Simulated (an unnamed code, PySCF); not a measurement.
Scan of H2Si, triplet (an excited state: the ground state is a singlet): symmetric bend, bond length relaxed. Scanned: H-Si-H angle. Other coordinates (Si-H bond length) were minimised at PBE0/def2-TZVP.

Levels: UKS-PBE/cc-pVTZ = unrestricted PBE/cc-pVTZ (unnamed code); PBE0 = unrestricted PBE0/cc-pVTZ run with PySCF; CCSD(T) on UHF/cc-pVTZ, 5 core orbitals frozen (PySCF).

Energies relative to the lowest point of each profile, in kcal/mol; the last columns give the difference from CCSD(T):

```
a / °  UKS-PBE/cc-pVTZ  PBE0  CCSD(T)  UKS-PBE/cc-pVTZ − CCSD(T)  PBE0 − CCSD(T)
-----  ---------------  ----  -------  -------------------------  --------------
180               19.7  21.7     24.0                       -4.3            -2.3
172               18.5  20.3     22.2                       -3.6            -1.9
164               15.3  16.6     17.8                       -2.5            -1.2
156               11.2  12.1     12.8                       -1.6            -0.7
148                7.3   7.8      8.3                       -1.0            -0.5
140                3.9   4.2      4.5                       -0.6            -0.3
132                1.5   1.6      1.8                       -0.3            -0.2
124                0.2   0.2      0.3                       -0.1            -0.1
116                0.0   0.0      0.0                        0.0             0.0
108                1.2   1.2      1.2                        0.0             0.0
100                3.8   3.9      3.9                       -0.1             0.1
92                 8.0   8.3      8.3                       -0.3             0.1
84                14.0  14.6     14.6                       -0.5             0.1
76                22.0  23.0     22.9                       -0.8             0.1
68                32.2  33.5     33.4                       -1.2             0.2
```

UKS-PBE/cc-pVTZ is furthest from CCSD(T) at 180 (-4.3 kcal/mol, below); its mean absolute difference over the points is 1.1 kcal/mol.

PBE0 is furthest from CCSD(T) at 180 (-2.3 kcal/mol, below); its mean absolute difference over the points is 0.5 kcal/mol.

The scan ran from 180.0 to 60.0; the 60° point is left out because the relaxed Si-H bond length jumps there, from 1.52 Å at 68° to 1.62 Å.
